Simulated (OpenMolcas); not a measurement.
**SiNH5O (SMILES N[SiH2]O): a chain of runs**

Wanted: a series of 11 runs (HF/ANO-XS-MB, CASSCF(4,4)/ANO-XS-VDZ, CASPT2(4,4)/ANO-XS-VDZ, MC-PDFT[tLSDA](4,4)/ANO-XS-VDZ, MC-PDFT[tOPBE](4,4)/ANO-XS-VDZ, CASPT2[IPEA 0](4,4)/ANO-XS-VDZ, MRACPF(4,4)/ANO-XS-VDZ, PC-NEVPT2(4,4)/ANO-XS-VDZ) of SiNH5O. 

The calculation is run with OpenMolcas 26.06.

3 further runs of the same task are left out: 1 that didn't finish, 2 set aside as unsound or not needed.

## (1) The system as given

SiNH5O has 8 atoms, charge 0, and is taken as a singlet. SMILES: `N[SiH2]O`. The shape is that of a GFN2-xTB optimisation. This is one conformer, not always the lowest.

Bond lengths: N1–Si2 1.717 Å, Si2–O3 1.637 Å, N1–H4 1.007 Å, N1–H5 1.007 Å, Si2–H6 1.461 Å, Si2–H7 1.461 Å, O3–H8 0.952 Å. Angles: N1–Si2–O3 110.4°, N1–Si2–H6 106.7°, N1–Si2–H7 106.7°, O3–Si2–H6 109.7°, O3–Si2–H7 109.6°, Si2–N1–H4 118.2°, Si2–N1–H5 118.2°, Si2–O3–H8 121.6°, H6–Si2–H7 113.7°, H4–N1–H5 109.2°.

## (2) The energy at HF/ANO-XS-MB (DKH2) (run 1)

File step1.input:

```
&GATEWAY
 XBAS
 N.ANO-XS-MB
 Si.ANO-XS-MB
 O.ANO-XS-MB
 H.ANO-XS-MB
 End of Basis
 ZMAT
 N1
 Si2 1 1.716835
 O3 2 1.637019 1 110.40344
 H4 1 1.007297 2 118.15927 3 -67.08182
 H5 1 1.00716 4 109.22259 2 -138.95517
 H6 2 1.460513 3 109.65505 1 117.28818
 H7 2 1.460514 6 113.67176 3 -123.07999
 H8 3 0.952088 2 121.64351 6 -62.70594
 End of ZMAT

&SEWARD
 Relativistic=R02E00

&SCF
 PrOrbitals=1 1
```

The run is started by

```
$ export MOLCAS_MEM=1860
$ pymolcas step1.input > step1.log
```

Output:

```text
--- Start Module: gateway ---
[...]
--- Stop Module: gateway /rc=_RC_ALL_IS_WELL_ ---
--- Start Module: seward ---
[...]
      Basis functions           24
--- Stop Module: seward /rc=_RC_ALL_IS_WELL_ ---
--- Start Module: scf ---
[...]
       Convergence after   9 Iterations
[...]
::    Total SCF energy                               -421.5718740963
[...]
      Total spin, S                                     0.0000000000
[...]
      Total electronic charge=   34.000000
      Total            charge=   -0.000000
[...]
      Dipole Moment (debye):
      Origin of the operator (angstrom)=    0.4060   -0.0001    1.4475
                   X= -1.0475E-01               Y= -1.1703E-02               Z=  4.5906E-01           Total=  4.7100E-01
      Quadrupole Moment (debye*angstrom):
[...]
--- Stop Module: scf /rc=_RC_ALL_IS_WELL_ ---
[...]
```

Wall time 1.3 s (1 thread of Intel Xeon 6975P-C (Granite Rapids), shared host); peak memory 0.37 GiB.

## (3) The excited states at CASSCF(4,4)/ANO-XS-VDZ (DKH2, 3 states averaged) (run 2)

File step2.input:

```
>>> EXPORT MOLCAS_PRINT=2

&GATEWAY
  XBAS
  N.ANO-XS-MB
  Si.ANO-XS-MB
  O.ANO-XS-MB
  H.ANO-XS-MB
  End of Basis
  ZMAT
  N1
  Si2 1 1.716835
  O3 2 1.637019 1 110.40344
  H4 1 1.007297 2 118.15927 3 -67.08182
  H5 1 1.00716 4 109.22259 2 -138.95517
  H6 2 1.460513 3 109.65505 1 117.28818
  H7 2 1.460514 6 113.67176 3 -123.07999
  H8 3 0.952088 2 121.64351 6 -62.70594
  End of ZMAT

&SEWARD
  Relativistic
  R02E00

&RASSCF
  FileOrb
  $CurrDir/step1.ScfOrb
  Alter
  3
  1 8 16
  1 11 17
  1 19 22
  Spin
  1
  Nactel
  4 0 0
  Inactive
  15
  Ras2
  4
  CIRoot
  3 3 1
  OrbListing
  Nothing
>>> COPY $Project.RunFile RUNFIL1
>>> COPY $Project.RasOrb INPORB

&GATEWAY
  XBAS
  N.ANO-XS-VDZ
  Si.ANO-XS-VDZ
  O.ANO-XS-VDZ
  H.ANO-XS-VDZ
  End of Basis
  ZMAT
  N1
  Si2 1 1.716835
  O3 2 1.637019 1 110.40344
  H4 1 1.007297 2 118.15927 3 -67.08182
  H5 1 1.00716 4 109.22259 2 -138.95517
  H6 2 1.460513 3 109.65505 1 117.28818
  H7 2 1.460514 6 113.67176 3 -123.07999
  H8 3 0.952088 2 121.64351 6 -62.70594
  End of ZMAT

&SEWARD
  Relativistic
  R02E00
>>> COPY $Project.RunFile RUNFIL2

&EXPBAS

&RASSCF
  FileOrb
  $Project.ExpOrb
  Spin
  1
  Nactel
  4 0 0
  Inactive
  15
  Ras2
  4
  CIRoot
  3 3 1
  OrbListing
  Nothing
  OrbAppear
  Compact
```

The run is started by

```
$ export MOLCAS_MEM=1860
$ pymolcas step2.input > step2.log
```

Output, shortened:

```text
--- Start Module: gateway ---
[...]
      Basis functions           24
[...]
      Number of active orbitals                  4
[...]
      Spin quantum number                      0.0
[...]
      Active orbitals                            4
[...]
      Number of CSFs                            20
[...]
      Number of root(s) required                 3
[...]
      Convergence after 44 iterations
[...]
      printout of CI-coefficients larger than  0.05 for root  1
      energy=    -421.581493
      conf/sym  1111     Coeff  Weight
             1  2200  -0.96814 0.93729
             2  2ud0  -0.18266 0.03336
             5  u20d  -0.14174 0.02009
            14  0202   0.06679 0.00446
[...]
      Natural orbitals and occupation numbers for root  1
      sym 1:   1.991394   1.980408   0.007625   0.020572
      Natural orbitals and occupation numbers for root  2
      sym 1:   1.999043   1.016796   0.000931   0.983231
      Natural orbitals and occupation numbers for root  3
      sym 1:   1.940047   1.245756   0.753006   0.061191
      ************************************************************************************************************************
      *                                                    Final results                                                     *
[...]
::    RASSCF root number  1 Total energy:   -421.58149272
::    RASSCF root number  2 Total energy:   -421.21727531
::    RASSCF root number  3 Total energy:   -421.17624227
[...]
      Basis functions           41
[...]
      Convergence after 28 iterations
[...]
      Natural orbitals and occupation numbers for root  1
      sym 1:   1.997851   1.996192   0.001979   0.003978
      Natural orbitals and occupation numbers for root  2
      sym 1:   1.997693   1.015294   0.002261   0.984752
      Natural orbitals and occupation numbers for root  3
      sym 1:   1.993201   1.205783   0.793846   0.007170
      ************************************************************************************************************************
      *                                                    Final results                                                     *
[...]
::    RASSCF root number  1 Total energy:   -421.76384139
::    RASSCF root number  2 Total energy:   -421.49865446
::    RASSCF root number  3 Total energy:   -421.43987819
[...]
      Total electronic charge=   34.000000
      Total            charge=   -0.000000
[...]
```

Run time: 4.8 s. Hardware: 1 thread of Intel Xeon 6975P-C (Granite Rapids), shared host; peak memory 0.38 GiB.

The roots found:

| excited state | energy (eV) |
| --- | --- |
| 1 | 7.216 |
| 2 | 8.815 |

Runs 3 to 9 aren't shown in full; the table further down has their settings and results.

## (4) Energy and forces at CASPT2[IPEA 0](4,4)/ANO-XS-VDZ (DKH2, RICD fitting, ipea shift 0 Eh, pt2 variant XMS, root 3, 3 states averaged) (run 10)

File step10.inp:

```
&GATEWAY
XBAS
N.ANO-XS-VDZ
Si.ANO-XS-VDZ
O.ANO-XS-VDZ
H.ANO-XS-VDZ
End of Basis
ZMAT
N1
Si2 1 1.716835
O3 2 1.637019 1 110.40344
H4 1 1.007297 2 118.15927 3 -67.08182
H5 1 1.00716 4 109.22259 2 -138.95517
H6 2 1.460513 3 109.65505 1 117.28818
H7 2 1.460514 6 113.67176 3 -123.07999
H8 3 0.952088 2 121.64351 6 -62.70594
End of ZMAT
RICD
&SEWARD
Relativistic = R02E00
&RASSCF
FileOrb = $CurrDir/step2.RasOrb
Spin = 1
Nactel = 4 0 0
Inactive = 15
Ras2 = 4
CIRoot = 3 3 1
RlxRoot = 3
OrbListing = Nothing
OrbAppear = Compact
&CASPT2
XMultistate = all
IPEA = 0
Imaginary = 0.2
Grdt
RlxRoot = 3
&ALASKA
```

The run is started by

```
$ export MOLCAS_MEM=1860
$ pymolcas step10.inp > step10.log
```

Output, shortened:

```text
--- Start Module: gateway ---
[...]
--- Stop Module: gateway /rc=_RC_ALL_IS_WELL_ ---
[...]
      Basis functions           41
[...]
      Number of active orbitals                  4
[...]
      Spin quantum number                      0.0
[...]
      Active orbitals                            4
[...]
      Number of CSFs                            20
[...]
      Number of root(s) required                 3
[...]
      Convergence after 12 iterations
[...]
      printout of CI-coefficients larger than  0.05 for root  1
      energy=    -421.762717
      conf/sym  1111     Coeff  Weight
             1  2200   0.98379 0.96784
             2  2ud0   0.13169 0.01734
             3  2u0d   0.06759 0.00457
             5  u20d   0.09300 0.00865
[...]
      Natural orbitals and occupation numbers for root  1
      sym 1:   1.997954   1.996440   0.001883   0.003724
      Natural orbitals and occupation numbers for root  2
      sym 1:   1.997779   1.013463   0.002174   0.986584
      Natural orbitals and occupation numbers for root  3
      sym 1:   1.993572   1.204915   0.794725   0.006787
      ************************************************************************************************************************
      *                                                    Final results                                                     *
[...]
::    RASSCF root number  1 Total energy:   -421.76271656
::    RASSCF root number  2 Total energy:   -421.49743353
::    RASSCF root number  3 Total energy:   -421.43723333
[...]
      Reference weight:           0.89324
[...]
::    XMS-CASPT2 Root  1     Total energy:   -422.07674181
::    XMS-CASPT2 Root  2     Total energy:   -421.78359401
::    XMS-CASPT2 Root  3     Total energy:   -421.73319319
[...]
      Total electronic charge=   34.000000
      Total            charge=    0.000000
[...]
--- Start Module: mclr ---
[...]
      Dipole Moment (debye):
      Origin of the operator (angstrom)=    0.4060   -0.0001    1.4475
                   X= -1.1093E+00               Y= -5.1960E-02               Z= -7.6472E+00           Total=  7.7274E+00
      Quadrupole Moment (debye*angstrom):
[...]
--- Stop Module: mclr /rc=_RC_ALL_IS_WELL_ ---
--- Start Module: alaska ---
[...]
--- Stop Module: alaska /rc=_RC_ALL_IS_WELL_ ---
[...]
```

Wall time 3.3 s (1 thread of Intel Xeon 6975P-C (Granite Rapids), shared host); peak memory 0.079 GiB.

The roots found:

```
excited state  energy (eV)
            1        7.977
            2        9.348
```

Runs 11 to 12 aren't shown in full; the table further down has their settings and results.

## (5) The excited states at PC-NEVPT2(4,4)/ANO-XS-VDZ (DKH2, pt2 variant QD-PC-NEVPT2, 3 states averaged) (run 13)

File step13.inp:

```
>>> EXPORT MOLCAS_PRINT=2
&GATEWAY
XBAS
N.ANO-XS-VDZ
Si.ANO-XS-VDZ
O.ANO-XS-VDZ
H.ANO-XS-VDZ
End of Basis
ZMAT
N1
Si2 1 1.716835
O3 2 1.637019 1 110.40344
H4 1 1.007297 2 118.15927 3 -67.08182
H5 1 1.00716 4 109.22259 2 -138.95517
H6 2 1.460513 3 109.65505 1 117.28818
H7 2 1.460514 6 113.67176 3 -123.07999
H8 3 0.952088 2 121.64351 6 -62.70594
End of ZMAT
&SEWARD
Relativistic = R02E00
&RASSCF
FileOrb = $CurrDir/step2.RasOrb
Spin = 1
Nactel = 4 0 0
Inactive = 15
Ras2 = 4
CIRoot = 3 3 1
OrbListing = Nothing
OrbAppear = Compact
&CASPT2
PC-NEVPT2
Multistate = all
```

The run is started by

```
$ export MOLCAS_MEM=1860
$ pymolcas step13.inp > step13.log
```

Output:

```text
--- Start Module: gateway ---
[...]
--- Stop Module: gateway /rc=_RC_ALL_IS_WELL_ ---
[...]
      Basis functions           41
[...]
--- Start Module: rasscf ---
[...]
      Number of active orbitals                  4
[...]
      Spin quantum number                      0.0
[...]
      Active orbitals                            4
[...]
      Number of CSFs                            20
[...]
      Number of root(s) required                 3
[...]
      Convergence after  4 iterations
[...]
      printout of CI-coefficients larger than  0.05 for root  1
      energy=    -421.763841
      conf/sym  1111     Coeff  Weight
             1  2200   0.98338 0.96704
             2  2ud0   0.13324 0.01775
             3  2u0d   0.06751 0.00456
             5  u20d   0.09457 0.00894
[...]
      Natural orbitals and occupation numbers for root  1
      sym 1:   1.997851   1.996192   0.001979   0.003978
      Natural orbitals and occupation numbers for root  2
      sym 1:   1.997693   1.015296   0.002261   0.984750
      Natural orbitals and occupation numbers for root  3
      sym 1:   1.993201   1.205783   0.793846   0.007169
      ************************************************************************************************************************
      *                                                    Final results                                                     *
[...]
::    RASSCF root number  1 Total energy:   -421.76384067
::    RASSCF root number  2 Total energy:   -421.49865472
[...]
      Total electronic charge=   34.000000
      Total            charge=   -0.000000
[...]
      Dipole Moment (debye):
      Origin of the operator (angstrom)=    0.4060   -0.0001    1.4475
                   X=  1.5290E-01               Y=  1.6855E-02               Z= -6.0147E+00           Total=  6.0167E+00
      Quadrupole Moment (debye*angstrom):
[...]
--- Stop Module: rasscf /rc=_RC_ALL_IS_WELL_ ---
[...]
--- Start Module: caspt2 ---
[...]
::    QD-PC-NEVPT2 Root  3     Total energy:   -421.72656102
[...]
::    QD-SC-NEVPT2 Root  1     Total energy:   -422.07200620
::    QD-SC-NEVPT2 Root  2     Total energy:   -421.77485818
::    QD-SC-NEVPT2 Root  3     Total energy:   -421.72387985
[...]
--- Stop Module: caspt2 /rc=_RC_ALL_IS_WELL_ ---
[...]
```

Wall time 2 s (1 thread of Intel Xeon 6975P-C (Granite Rapids), shared host); peak memory 0.38 GiB.

## (6) Overview of the runs

```
run                                                                                                             level  swaps  imaginary shift  energy (Eh)  dipole moment (D) of the reference  wall time
  1                                                                                               HF/ANO-XS-MB (DKH2)      –                –  -421.571874                                0.47      1.3 s
  2                                                                  CASSCF(4,4)/ANO-XS-VDZ (DKH2, 3 states averaged)      3                –  -421.763841                                1.16      4.8 s
  3                                                                  CASSCF(4,4)/ANO-XS-VDZ (DKH2, 3 states averaged)      0                –  -421.763841                                1.16      1.9 s
  4                              CASPT2(4,4)/ANO-XS-VDZ (DKH2, ipea shift 0.25 Eh, pt2 variant SS, 3 states averaged)      0                –  -422.064142                                1.16      2.3 s
  5                              CASPT2(4,4)/ANO-XS-VDZ (DKH2, ipea shift 0.25 Eh, pt2 variant SS, 3 states averaged)      0              0.2  -422.064115                                1.16      2.3 s
  7                                                          MC-PDFT[tLSDA](4,4)/ANO-XS-VDZ (DKH2, 3 states averaged)      0                –  -421.555402                                   –      2.7 s
  9                                                          MC-PDFT[tOPBE](4,4)/ANO-XS-VDZ (DKH2, 3 states averaged)      0                –  -422.974572                                1.16      5.1 s
 10  CASPT2[IPEA 0](4,4)/ANO-XS-VDZ (DKH2, RICD fitting, ipea shift 0 Eh, pt2 variant XMS, root 3, 3 states averaged)      0              0.2  -421.733193                                   –      3.3 s
 11                                                                                     MRACPF(4,4)/ANO-XS-VDZ (DKH2)      0                –  -422.087911                                1.27       23 s
 12                         CASPT2[IPEA 0](4,4)/ANO-XS-VDZ (DKH2, ipea shift 0 Eh, pt2 variant SS, 3 states averaged)      0                –  -422.065168                                1.16      2.6 s
 13                                     PC-NEVPT2(4,4)/ANO-XS-VDZ (DKH2, pt2 variant QD-PC-NEVPT2, 3 states averaged)      0                –  -422.074311                                1.16        2 s
```

## (7) What came out

| quantity | value |
| --- | --- |
| run 13, PC-NEVPT2(4,4)/ANO-XS-VDZ: energy on the state-averaged reference | -422.07431 Eh |
| run 13, PC-NEVPT2(4,4)/ANO-XS-VDZ: dipole moment (CASSCF density) | 1.16 D |

**Reading.** In run 1 the basis is minimal, so the values are rough. All runs together took 51 s, the longest 23 s.
